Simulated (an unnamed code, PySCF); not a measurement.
Wanted: the gas-phase enthalpy of formation of NCCCC[SiH3] at 298 K. Reaction (SMILES): NCCCC[SiH3] + 4 C (CH4) → 3 CC (C2H6) + CN (CH5N) [methanamine] + C[SiH3]; bond separation energy.

Structures are relaxed separately at B3LYP-D3(BJ)/def2-TZVP in the unnamed code, one conformer each, not searched for the lowest. Valence correlation only, unless marked. Open shells are spin-unrestricted. Spin-orbit coupling is left out. Non-relativistic. CBS(X,Y): correlation extrapolated as X^-3; Hartree-Fock from the larger set. The bracket is a focal-point correction in the basis named. Thermal terms are rigid-rotor harmonic-oscillator values from B3LYP-D3(BJ) frequencies (unnamed code or PySCF) at 298.15 K and 1 atm. 1 Eh = 627.5095 kcal/mol. PBE is always shown; the other two functionals were drawn at random. The atomisation route leaves out scalar relativity and anharmonic zero-point terms, the atoms' spin-orbit terms, and in the frozen-core level the core correlation. Atomic data: G2/97 table in ASE, which holds older values for B and Si.

Tabulated enthalpies of formation of the partners: C (CH4) -17.8 kcal/mol, ATcT 1.112; CC (C2H6) -20.0 kcal/mol, ATcT 1.112; CN (CH5N) -5.0 kcal/mol, ATcT 1.112; C[SiH3] -7.0 kcal/mol, G2/97 table. G2/97 and CRC values are older and not checked against later work.

```json
[
 {"level": "PBE/def2-TZVPD (unnamed code)", "computed ΔH of the reaction (kcal/mol)": "6.5", "ΔHf by atomisation and measured atoms (kcal/mol)": "-22.7"},
 {"level": "r2SCAN-D4/def2-TZVPD (unnamed code + dftd4)", "computed ΔH of the reaction (kcal/mol)": "9.3", "ΔHf by atomisation and measured atoms (kcal/mol)": "-7.5"},
 {"level": "PBE0-D4/def2-TZVPD (unnamed code + dftd4)", "computed ΔH of the reaction (kcal/mol)": "8.3", "ΔHf by atomisation and measured atoms (kcal/mol)": "-14.1"},
 {"level": "RI-MP2/CBS(cc-pV(T+d)Z,cc-pV(Q+d)Z)+[CCSD(T)-MP2]/cc-pV(T+d)Z (unnamed code)", "computed ΔH of the reaction (kcal/mol)": "9.7", "ΔHf by atomisation and measured atoms (kcal/mol)": "-12.1"}
]
```

Task: Derive ΔHf from the reaction at each level, and compare how far the levels part by the two routes.

Result: 
The partners sum to -0.8 kcal/mol (products minus other reactants), so ΔHf = (-0.8 - ΔH):
- PBE/def2-TZVPD: -7.3
- r2SCAN-D4/def2-TZVPD: -10.1
- PBE0-D4/def2-TZVPD: -9.1
- RI-MP2/CBS(cc-pV(T+d)Z,cc-pV(Q+d)Z)+[CCSD(T)-MP2]/cc-pV(T+d)Z: -10.5
All levels span 3.2 kcal/mol by the reaction and 15.2 by atomisation; without PBE they span 1.4 and 6.6. The target has no sound value in the tables used.
